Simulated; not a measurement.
**Two structures, one formula**

Two relaxed structures of C3H3O (charge -1), closed shell (PBE0-D4/def2-TZVPD; forces vanish, vibrations not checked).

A:

O1  (-1.513, -1.259, 0.768)
C2  (-0.521, -0.662, 0.313)
C3  (0.726, -0.546, -0.122)
C4  (-0.063, 0.736, -0.137)
H5  (1.700, -0.955, -0.356)
H6  (0.116, 1.524, 0.616)
H7  (-0.444, 1.161, -1.082)
(Å)

B:

O1  (1.178, -0.582, -0.263)
C2  (-1.115, -0.455, 0.465)
C3  (-2.135, -0.995, 0.917)
C4  (0.018, 0.268, -0.063)
H5  (1.872, -0.014, -0.613)
H6  (0.312, 1.087, 0.616)
H7  (-0.231, 0.733, -1.034)
(Å)

Computed with an electronic-structure code (basis: def2-TZVPPD); correlated methods freeze the cores. B3LYP uses VWN-RPA correlation.

(1) Which structure is lower at CCSD(T), and by how much? (An estimate is asked for; the value comes from the calculation.)

No T1 diagnostic of these runs exceeds 0.016.

Results:

(1) Computed: A, by 64.1 kJ/mol (electronic energy, against the other). By their contacts, A is C₃H₃O ([O][C]1[CH][CH2]1), total charge -1 and B is C₃H₃O ([C][C][CH2][OH]), total charge -1.

All methods give the same order:

```csv
method,E(B) − E(A) (kJ/mol)
PBE-D4,112.9
r2SCAN-D4,102.1
PBE0-D4,108.0
B3LYP-D4,82.9
wB97M-V,76.9
HF,43.4
MP2,76.7
CCSD,61.0
CCSD(T),64.1
```

Labels in which every atom is bracketed show which atoms are joined, not bond orders.

For scale, one of the runs: CCSD(T)/def2-TZVPPD, 202 basis functions, launched by `dft run in.yaml --threads 2 --pin off --events-out ev --progress --plain --max-ram 4352MiB`. Hardware: 2 CPU threads of an Arm Neoverse V2, shared host. Wall time 79 s; peak host memory 2.7 GiB.
